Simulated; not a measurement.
Cohesive energy (eV/atom) of 42 elemental solids other than molecular ones, computed with PBEsol (PAW) and with r²SCAN (plane waves, PAW). The set holds measured phases with no doubt noted on the run or the magnetic state but for the caveats below. 88 more of the class have both values but aren't in it, for one of these reasons: built or high-temperature cells, doubts on the run or the magnetic state, unlike cells, values of zero, layered or molecular crystals. Solids without a value at one level (not run, failed, or a magnetic order lost), or held back for tests, aren't counted.

Every twentieth of the way through the set, in order of the shift (worked out from unrounded values):

```json
[
 {"solid": "hcp Tc", "PBEsol": "7.85", "r²SCAN": "6.26", "shift (eV/atom)": "-1.59"},
 {"solid": "hcp Ru", "PBEsol": "7.77", "r²SCAN": "6.29", "shift (eV/atom)": "-1.48"},
 {"solid": "hcp Re", "PBEsol": "8.82", "r²SCAN": "7.54", "shift (eV/atom)": "-1.27"},
 {"solid": "fcc Rh", "PBEsol": "6.68", "r²SCAN": "5.44", "shift (eV/atom)": "-1.24"},
 {"solid": "hcp Ti", "PBEsol": "5.83", "r²SCAN": "4.67", "shift (eV/atom)": "-1.16"},
 {"solid": "hcp Zr", "PBEsol": "6.79", "r²SCAN": "5.68", "shift (eV/atom)": "-1.11"},
 {"solid": "bcc Ta", "PBEsol": "8.95", "r²SCAN": "7.96", "shift (eV/atom)": "-1.00"},
 {"solid": "hcp Hf", "PBEsol": "7.06", "r²SCAN": "6.36", "shift (eV/atom)": "-0.70"},
 {"solid": "hcp Y", "PBEsol": "4.61", "r²SCAN": "4.08", "shift (eV/atom)": "-0.53"},
 {"solid": "white tin (β-Sn)", "PBEsol": "3.57", "r²SCAN": "3.14", "shift (eV/atom)": "-0.44"},
 {"solid": "hcp Lu", "PBEsol": "4.63", "r²SCAN": "4.30", "shift (eV/atom)": "-0.33"},
 {"solid": "hcp Tl", "PBEsol": "2.39", "r²SCAN": "2.09", "shift (eV/atom)": "-0.30"},
 {"solid": "diamond-structure Ge", "PBEsol": "4.15", "r²SCAN": "3.88", "shift (eV/atom)": "-0.27"},
 {"solid": "fcc Al", "PBEsol": "3.81", "r²SCAN": "3.59", "shift (eV/atom)": "-0.22"},
 {"solid": "fcc Cu", "PBEsol": "4.08", "r²SCAN": "3.89", "shift (eV/atom)": "-0.18"},
 {"solid": "hcp Cd", "PBEsol": "1.20", "r²SCAN": "1.07", "shift (eV/atom)": "-0.13"},
 {"solid": "bcc Li", "PBEsol": "1.68", "r²SCAN": "1.58", "shift (eV/atom)": "-0.10"},
 {"solid": "bcc Rb", "PBEsol": "0.84", "r²SCAN": "0.75", "shift (eV/atom)": "-0.09"},
 {"solid": "bcc K", "PBEsol": "0.93", "r²SCAN": "0.85", "shift (eV/atom)": "-0.08"},
 {"solid": "fcc Sr", "PBEsol": "1.81", "r²SCAN": "1.79", "shift (eV/atom)": "-0.03"},
 {"solid": "hcp Mg", "PBEsol": "1.71", "r²SCAN": "1.71", "shift (eV/atom)": "0.00"}
]
```

The shift from PBEsol to r²SCAN has a median of -0.33 eV/atom, and eight in ten lie between -1.27 eV/atom and -0.08 eV/atom; r²SCAN is the larger in 0 of 42. Each level is at its own cell, so the shift holds the change of volume too.

The program's runs of these crystals have no spin polarisation, but for bcc Fe, hcp Co, fcc Ni. A magnetic state wasn't tried for fcc Pd, hcp Sc, hcp Ti, hcp Y, fcc Rh with meta-GGA or hybrid levels, which favour moments.

Density-functional runs with spin start from parallel moments for bcc Fe, parallel moments for hcp Co, parallel moments for fcc Ni.

Spin–orbit coupling is left out, also for the solids with elements from indium on (bcc Ta, body-centred tetragonal In, hcp Os, bcc Ba, white tin (β-Sn), grey tin (α-Sn), bcc W, hcp Tl, fcc Ir, hcp Re and 5 more); its size isn't shown.

Free atoms are spin-polarised, in the lowest state found; at levels without +SOC their spin–orbit coupling is left out. Each level is taken at its own relaxed cell. The program's density-functional and Hartree–Fock values are scalar-relativistic unless marked +SOC, with PAW data made under PBE.

The program is a quantum-chemistry and plane-wave code.
